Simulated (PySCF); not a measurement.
Ligands exchanged one at a time, B Cl-CH3. Isolated molecules, 0 K electronic values unless said otherwise. Strings in code marks are SMILES.

Calculation: PBE0-D4/def2-TZVP (PySCF). Excitations are Tamm–Dancoff values on a coarser integration grid. The basis has no diffuse functions, so Rydberg states are missing or too high.

```csv
species,S1 oscillator strength,brightest of the four lowest singlets (TDA) (eV),dipole moment (D),S1–T1 gap (TDA) (eV)
0 of 3 Cl replaced by CH3 (`ClB(Cl)Cl`),0.000,7.22,0.00,0.20
1 of 3 Cl replaced by CH3 (`CB(Cl)Cl`),0.000,7.25,1.43,0.27
2 of 3 Cl replaced by CH3 (`CB(C)Cl`),0.000,7.68,1.60,0.38
3 of 3 Cl replaced by CH3 (`CB(C)C`),0.000,8.10,0.04,0.62
```
